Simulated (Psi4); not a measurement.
# CH4O2 (methanediol) at r2SCAN/aug-cc-pVDZ

What is the vertical electron affinity of CH4O2 (methanediol) at r2SCAN/aug-cc-pVDZ? 

The calculation is run with Psi4 1.11.

### 1 The structure to begin with

The species is CH4O2 (7 atoms), meant as a singlet with charge 0. SMILES: `OCO`. The coordinates come from a PBE0-D4/def2-TZVP relaxation. This is one conformer, not always the lowest.

Bond lengths: O1–C2 1.396 Å, C2–O3 1.396 Å, O1–H4 0.962 Å, C2–H5 1.095 Å, C2–H6 1.095 Å, O3–H7 0.962 Å. Angles: O1–C2–O3 112.9°, O1–C2–H5 112.0°, O1–C2–H6 105.2°, O3–C2–H5 105.2°, O3–C2–H6 112.0°, C2–O1–H4 107.9°, C2–O3–H7 107.9°, H5–C2–H6 109.5°.

### 2 Energy and forces at r2SCAN/aug-cc-pVDZ

Contents of calc.inp:

```
memory 2200 MB

molecule {
  0 1
  O
  C 1 1.396428
  O 2 1.396434 1 112.93141
  H 1 0.962165 2 107.91772 3 61.70393
  H 2 1.094946 1 111.99529 4 -56.90604
  H 2 1.094941 5 109.52101 3 -120.56382
  H 3 0.962168 2 107.91717 6 -56.90652
  symmetry c1
  no_reorient
  no_com
}

set basis aug-cc-pVDZ
set puream true
set e_convergence 1e-09
set d_convergence 1e-08
set scf_type pk
set dft_radial_points 99
set dft_spherical_points 590

result, w = gradient('r2scan', return_wfn=True)
```

Command:

```console
$ psi4 -n 1 calc.inp calc.out
```

calc.out:

```text
Psi4 1.11 release

gradient() will perform analytic gradient computation.

   => Loading Basis Set <=

    Name: AUG-CC-PVDZ
    Role: ORBITAL
    Keyword: BASIS

         ---------------------------------------------------------
                                   SCF
                              RKS Reference
                        1 Threads,   2098 MiB Core
         ---------------------------------------------------------

  ==> Geometry <==

    Molecular point group: c1
    Full point group: C1

    Geometry (in Angstrom), charge = 0, multiplicity = 1:

       Center              X                  Y                   Z               Mass
    ------------   -----------------  -----------------  -----------------  -----------------
         O            0.000000019510     0.451631809119    -1.097112519246    15.994914619570
         C            0.000000019510     0.451631809119     0.299315480754    12.000000000000
         O            0.000000019510    -0.834444729773     0.843406514009    15.994914619570
         H           -0.806106172327     0.017659664520    -1.393123452185     1.007825032230
         H           -0.891287587360     0.937778802170     0.709406014543     1.007825032230
         H            0.891284498159     1.018724233106     0.587263313281     1.007825032230
         H            0.806108409941    -1.276146427932     0.559054385577     1.007825032230

  Running in c1 symmetry.

  Rotational constants: A =      1.40799  B =      0.34383  C =      0.30470 [cm^-1]
  Rotational constants: A =  42210.40111  B =  10307.79413  C =   9134.79367 [MHz]
  Nuclear repulsion =   81.844887332254444

  Charge       = 0
  Multiplicity = 1
  Electrons    = 26
  Nalpha       = 13
  Nbeta        = 13

  ==> Algorithm <==

  SCF Algorithm Type is PK.
  DIIS enabled.
  MOM disabled.
  Fractional occupation disabled.
  Guess Type is SAD.
  Energy threshold   = 1.00e-09
  Density threshold  = 1.00e-08
  Integral threshold = 1.00e-12

  ==> Primary Basis <==

  Basis Set: AUG-CC-PVDZ
    Blend: AUG-CC-PVDZ
    Number of shells: 47
    Number of basis functions: 105
    Number of Cartesian functions: 111
    Spherical Harmonics?: true
    Max angular momentum: 2

  ==> DFT Potential <==

   => LibXC <=

    Version 7.1.2

   => Composite Functional: R2SCAN <=

    r2SCAN Meta-GGA XC Functional  (0.1021/acs.jpclett.0c02405)

    Deriv               =              1
    GGA                 =           TRUE
    Meta                =           TRUE

    Exchange Hybrid     =          FALSE
    MP2 Hybrid          =          FALSE

   => Exchange Functionals <=

    1.0000   XC_MGGA_X_R2SCAN

   => Correlation Functionals <=

    1.0000   XC_MGGA_C_R2SCAN

   => LibXC Density Thresholds  <==

    XC_MGGA_C_R2SCAN:  1.00E-15
    XC_MGGA_X_R2SCAN:  1.00E-11

   => Molecular Quadrature <=

    Radial Scheme          =       TREUTLER
    Pruning Scheme         =           NONE
    Nuclear Scheme         =       TREUTLER

    Blocking Scheme        =         OCTREE
    BS radius alpha        =              1
    Pruning alpha          =              1
    Radial Points          =             99
    Spherical Points       =            590
    Total Points           =         393244
    Total Blocks           =           2876
    Max Points             =            256
    Max Functions          =            105
    Weights Tolerance      =       1.00E-15

  ==> Integral Setup <==

  Using in-core PK algorithm.
   Calculation information:
      Number of atoms:                   7
      Number of AO shells:              47
      Number of primitives:            103
      Number of atomic orbitals:       111
      Number of basis functions:       105

      Integral cutoff                 1.00e-12
      Number of threads:                 1

  Performing in-core PK
  Using 30974790 doubles for integral storage.
  We computed 636741 shell quartets total.
  Whereas there are 636756 unique shell quartets.

  ==> DiskJK: Disk-Based J/K Matrices <==

    J tasked:                  Yes
    K tasked:                   No
    wK tasked:                  No
    Memory [MiB]:              927
    Schwarz Cutoff:          1E-12

  Cached 20.0% of DFT collocation blocks in 0.587 [GiB].

  Minimum eigenvalue in the overlap matrix is 5.2346540242E-04.
  Reciprocal condition number of the overlap matrix is 5.1942257655E-05.
    Using symmetric orthogonalization.

  ==> Pre-Iterations <==

  SCF Guess: Superposition of Atomic Densities via on-the-fly atomic UHF (no occupation information).

   -------------------------
    Irrep   Nso     Nmo
   -------------------------
     A        105     105
   -------------------------
    Total     105     105
   -------------------------

  ==> Iterations <==

                        Total Energy        Delta E     RMS |[F,P]|

   @RKS iter SAD:  -190.39184070518112   -1.90392e+02   0.00000e+00
   @RKS iter   1:  -190.59651672985311   -2.04676e-01   7.83883e-03 ADIIS/DIIS
   @RKS iter   2:  -190.07578150268370    5.20735e-01   1.31976e-02 ADIIS/DIIS
   @RKS iter   3:  -190.87892199461746   -8.03140e-01   9.34474e-04 ADIIS/DIIS
   @RKS iter   4:  -190.88118155933722   -2.25956e-03   6.44326e-04 ADIIS/DIIS
   @RKS iter   5:  -190.88317256082968   -1.99100e-03   7.12714e-05 DIIS
   @RKS iter   6:  -190.88319486354683   -2.23027e-05   1.52913e-05 DIIS
   @RKS iter   7:  -190.88319593099445   -1.06745e-06   2.23929e-06 DIIS
   @RKS iter   8:  -190.88319595419637   -2.32019e-08   2.98767e-07 DIIS
   @RKS iter   9:  -190.88319595472024   -5.23869e-10   7.84483e-08 DIIS
   @RKS iter  10:  -190.88319595473854   -1.83036e-11   6.20678e-08 DIIS
   @RKS iter  11:  -190.88319595475340   -1.48646e-11   1.18984e-08 DIIS
   @RKS iter  12:  -190.88319595475434   -9.37916e-13   7.44527e-10 DIIS
  Energy and wave function converged.

  ==> Post-Iterations <==

   Electrons on quadrature grid:
      Ntotal   =   25.9999995693 ; deviation = -4.307e-07

    Orbital Energies [Eh]
    ---------------------

    Doubly Occupied:

       1A    -18.986881     2A    -18.986876     3A    -10.144046
       4A     -1.040710     5A     -0.974662     6A     -0.648833
       7A     -0.534391     8A     -0.448956     9A     -0.432878
      10A     -0.388398    11A     -0.300505    12A     -0.286568
      13A     -0.257210

    Virtual:

      14A     -0.001417    15A      0.017659    16A      0.029592
      17A      0.047690    18A      0.076403    19A      0.080853
      20A      0.103290    21A      0.118602    22A      0.140098
      23A      0.140300    24A      0.149377    25A      0.165348
      26A      0.165441    27A      0.205425    28A      0.206273
      29A      0.225278    30A      0.232672    31A      0.251408
      32A      0.266451    33A      0.273962    34A      0.310542
      35A      0.317741    36A      0.330513    37A      0.362915
      38A      0.383619    39A      0.393716    40A      0.430634
      41A      0.471797    42A      0.484821    43A      0.502663
      44A      0.531628    45A      0.544264    46A      0.561230
      47A      0.566460    48A      0.597116    49A      0.631316
      50A      0.634717    51A      0.642500    52A      0.658537
      53A      0.723525    54A      0.793122    55A      0.822367
      56A      0.836184    57A      0.877809    58A      0.907480
      59A      0.987866    60A      0.997608    61A      1.032177
      62A      1.064614    63A      1.111756    64A      1.112808
      65A      1.202301    66A      1.310506    67A      1.338370
      68A      1.395737    69A      1.416297    70A      1.481914
      71A      1.497385    72A      1.524721    73A      1.564012
      74A      1.568775    75A      1.690124    76A      1.703351
      77A      1.805335    78A      1.865491    79A      1.917134
      80A      1.940379    81A      1.940922    82A      2.027304
      83A      2.048359    84A      2.116659    85A      2.205547
      86A      2.269287    87A      2.363722    88A      2.371982
      89A      2.494555    90A      2.587217    91A      2.627186
      92A      2.703225    93A      2.728914    94A      2.888659
      95A      2.939029    96A      3.377914    97A      3.389403
      98A      3.415604    99A      3.421027   100A      3.443532
     101A      3.464715   102A      3.540901   103A      3.593938
     104A      3.937570   105A      3.948435

    Final Occupation by Irrep:
              A
    DOCC [    13 ]
    NA   [    13 ]
    NB   [    13 ]

  @RKS Final Energy:  -190.88319595475434

   => Energetics <=

    Nuclear Repulsion Energy =             81.8448873322544443
    One-Electron Energy =                -423.0018871768839972
    Two-Electron Energy =                 174.2851218531655206
    DFT Exchange-Correlation Energy =     -24.0113179632902742
    Empirical Dispersion Energy =           0.0000000000000000
    VV10 Nonlocal Energy =                  0.0000000000000000
    Total Energy =                       -190.8831959547543420

Computation Completed

Properties will be evaluated at   0.000000,   0.000000,   0.000000 [a0]

Properties computed using the SCF density matrix

 Multipole Moments:

 ------------------------------------------------------------------------------------
     Multipole            Electronic (a.u.)      Nuclear  (a.u.)        Total (a.u.)
 ------------------------------------------------------------------------------------

 L = 1.  Multiply by 2.5417464519 to convert [e a0] to [Debye]
 Dipole X            :          0.0000005           -0.0000008           -0.0000003
 Dipole Y            :         -0.7021985            0.6525295           -0.0496690
 Dipole Z            :         -0.4653907            0.4324546           -0.0329361
 Magnitude           :                                                    0.0595969

 ------------------------------------------------------------------------------------

	total time  =         32 seconds =       0.53 minutes

         ------------------------------------------------------------
                                   SCF GRAD
         ------------------------------------------------------------

  ==> Geometry <==

    Molecular point group: c1
    Full point group: C1

    Geometry (in Angstrom), charge = 0, multiplicity = 1:

       Center              X                  Y                   Z               Mass
    ------------   -----------------  -----------------  -----------------  -----------------
         O            0.000000019510     0.451631809119    -1.097112519246    15.994914619570
         C            0.000000019510     0.451631809119     0.299315480754    12.000000000000
         O            0.000000019510    -0.834444729773     0.843406514009    15.994914619570
         H           -0.806106172327     0.017659664520    -1.393123452185     1.007825032230
         H           -0.891287587360     0.937778802170     0.709406014543     1.007825032230
         H            0.891284498159     1.018724233106     0.587263313281     1.007825032230
         H            0.806108409941    -1.276146427932     0.559054385577     1.007825032230

  Nuclear repulsion =   81.844887332254444

  ==> Basis Set <==

  Basis Set: AUG-CC-PVDZ
    Blend: AUG-CC-PVDZ
    Number of shells: 47
    Number of basis functions: 105
    Number of Cartesian functions: 111
    Spherical Harmonics?: true
    Max angular momentum: 2

  ==> DirectJKGrad: Integral-Direct SCF Gradients <==

    Gradient:                    1
    J tasked:                  Yes
    K tasked:                   No
    wK tasked:                  No
    Integrals threads:           1
    Schwarz Cutoff:          1E-12

  ==> DFT Potential <==

   => LibXC <=

    Version 7.1.2

   => Composite Functional: R2SCAN <=

    r2SCAN Meta-GGA XC Functional  (0.1021/acs.jpclett.0c02405)

    Deriv               =              1
    GGA                 =           TRUE
    Meta                =           TRUE

    Exchange Hybrid     =          FALSE
    MP2 Hybrid          =          FALSE

   => Exchange Functionals <=

    1.0000   XC_MGGA_X_R2SCAN

   => Correlation Functionals <=

    1.0000   XC_MGGA_C_R2SCAN

   => LibXC Density Thresholds  <==

    XC_MGGA_C_R2SCAN:  1.00E-15
    XC_MGGA_X_R2SCAN:  1.00E-11

   => Molecular Quadrature <=

    Radial Scheme          =       TREUTLER
    Pruning Scheme         =           NONE
    Nuclear Scheme         =       TREUTLER

    Blocking Scheme        =         OCTREE
    BS radius alpha        =              1
    Pruning alpha          =              1
    Radial Points          =             99
    Spherical Points       =            590
    Total Points           =         393244
    Total Blocks           =           2876
    Max Points             =            256
    Max Functions          =            105
    Weights Tolerance      =       1.00E-15

  -Total Gradient:
     Atom            X                  Y                   Z
    ------   -----------------  -----------------  -----------------
       1       -0.004538992404    -0.002484244855     0.009545879396
       2        0.000002743691    -0.005547068221    -0.003679514153
       3        0.004536183129     0.007822138746    -0.006004905769
       4        0.004142967590     0.002274875951     0.001326897917
       5        0.004069442568    -0.001739024134    -0.001995628036
       6       -0.004071932542    -0.002517246792    -0.000824746882
       7       -0.004140413297     0.002107559752     0.001576992304

	total time  =          6 seconds =       0.10 minutes

    Psi4 run time: 0:00:38.36
```

Run time: 39 s. Hardware: 1 thread of Intel Xeon 6975P-C (Granite Rapids), shared host; peak memory 1.1 GiB.

(Continued in part 2 of 2.)
